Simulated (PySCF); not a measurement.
Molecule: `Clc1cccs1`, C$_{4}$H$_{3}$ClS.

Atom-mapped SMILES (the numbers label the heavy atoms): `[Cl:1][c:2]1[cH:3][cH:4][cH:5][s:6]1` (H(Xn): hydrogen on atom n).

Geometry PBE0-D3(BJ)/def2-SVP throughout; GIAO in PySCF, gas phase, one conformer, non-relativistic; equivalent atoms averaged; basis pcSseg-2.

**Question.** How do the shifts δ (against HCl, TMS, CS2 at the same level) depend on the functional? (ppm; last column core-seconds on shared hosts with different chips, so compare them loosely; the GGAs took longer than the global hybrids here, which isn't the general rule, and the cause wasn't traced)

**Answer.** 
```csv
functional,kind,Cl1,C2,C5,C3,C4,S6,H(C5),H(C3),H(C4),core-s
HF,Hartree–Fock,133.8,153.3,138.7,134.9,133.7,224.0,7.30,7.16,7.02,20
LDA,LDA,240.3,153.0,136.0,137.7,138.1,298.2,7.02,7.04,7.07,37
PBE,GGA,222.3,147.4,130.8,132.8,132.9,276.9,6.97,6.99,7.02,46
BLYP,GGA,221.2,150.1,131.8,132.9,132.8,292.2,6.90,6.94,6.94,46
BP86,GGA,220.5,147.7,130.8,132.6,132.6,279.4,6.96,6.97,7.00,46
OPBE,GGA,213.3,140.1,125.7,128.3,128.4,249.6,7.05,7.03,7.10,47
KT2,GGA,210.6,138.7,123.0,125.1,124.7,255.7,6.91,6.92,6.94,45
KT3,GGA,205.6,137.4,121.9,123.8,123.4,249.7,6.92,6.92,6.94,44
B97-D,GGA,211.5,144.6,127.5,128.7,128.7,274.7,6.92,6.93,6.96,43
B3LYP,global hybrid,202.7,152.7,135.3,135.1,134.7,281.6,7.04,7.01,6.98,30
PBE0,global hybrid,198.5,150.4,134.8,135.1,134.8,263.9,7.13,7.08,7.07,29
mPW1PW91,global hybrid,197.8,151.0,135.2,135.3,135.0,265.2,7.12,7.06,7.05,29
WP04,global hybrid,202.6,154.9,137.5,135.7,134.9,277.7,6.92,6.81,6.79,25
B97-2,global hybrid,195.3,147.6,131.9,132.2,131.9,260.4,7.08,7.03,7.03,24
BHandHLYP,global hybrid,176.6,154.7,138.6,136.6,135.7,263.1,7.18,7.09,7.02,25
CAM-B3LYP,range-separated hybrid,192.4,156.1,139.6,138.1,137.4,280.2,7.16,7.09,7.02,32
wB97X-D,range-separated hybrid,188.8,153.6,137.8,136.9,136.4,267.3,7.19,7.09,7.05,33
LC-wPBE,range-separated hybrid,182.0,156.9,143.2,141.3,140.7,261.1,7.32,7.16,7.09,39
```

**Question.** Which nucleus moves most, in ppm?

**Answer.** Cl1 (chlorine bonded to C): from 133.8 ppm with HF to 240.3 ppm with LDA. The smallest spread is 0.31 ppm, at H(C4). Proton shifts span only some 12 ppm, so a few tenths of a ppm matter as much there as several ppm in carbon.

Hardware for the timed runs behind this: one thread of Arm Neoverse V1 or Arm Neoverse V2 (where recorded). Some machines were shared with other jobs.
